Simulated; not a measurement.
Compare A (`O=CNCF`) with its isomer B (`OC/N=C\F`).

Isolated molecules relaxed with PBE0-D4/def2-TZVP; ΔE leaves out vibrations. CCSD(T)/CBS is the MP2 limit (def2-TZVPP, def2-QZVPP) plus CCSD(T) − MP2 in def2-TZVPP, frozen cores. Functionals use def2-TZVPP. B3LYP here is the variant with VWN-RPA as its local correlation; programs differ in this. Each species was taken in one conformer, which may not be the lowest.

Problem. Which isomer does CCSD(T)/CBS put lower? Give the gap. (Best estimate.)

Solution. The program gave: A, by 18.9 kcal/mol.

Problem. Give E(B) − E(A) in kcal/mol with B3LYP, PBE-D4, B3LYP-D4, r2SCAN-D4, ωB97M-V, B2PLYP, CCSD/def2-TZVPP. (Best estimate.)

Solution. Computed: B3LYP 20.8, PBE-D4 20.7, B3LYP-D4 21.0, r2SCAN-D4 21.0, ωB97M-V 19.9, B2PLYP 20.7, CCSD/def2-TZVPP 19.0. None reverses the order clearly.

Problem. Does the order hold for the free energy at 298.15 K (harmonic terms from PBE0-D4)? (An estimate is asked.)

Solution. Computed: Yes: G(B) − G(A) = +17.9 kcal/mol, for one conformer each. Modes under 60 cm⁻¹, often nearly free rotors, make the harmonic entropy too high.

Largest T1 diagnostic: 0.014.

From BLYP to BHLYP (50 % exact exchange), in def2-TZVPP and without D4, E(B) − E(A) moves by +0.8 kcal/mol. In def2-TZVPP, CCSD(T) changes the Hartree–Fock value by −3.0 kcal/mol (the triples alone add −0.2 kcal/mol) and MP2 changes it by −1.7 kcal/mol.

Wall-clock times of runs on species here (9 atoms): PBE-D4/def2-TZVPP single point (2 runs), 2.4 to 3.1 s each; r2SCAN-D4/def2-TZVPP single point (2 runs), 4 to 6.5 s each; MP2/def2-QZVPP single point (2 runs), 20 to 25 s each; CCSD(T)/def2-TZVPP single point (2 runs), 1.9 to 2.7 min each. They ran on 2 threads of AMD EPYC 7B13 or Arm Neoverse V1. The hosts were shared with other jobs. The program was a development build.
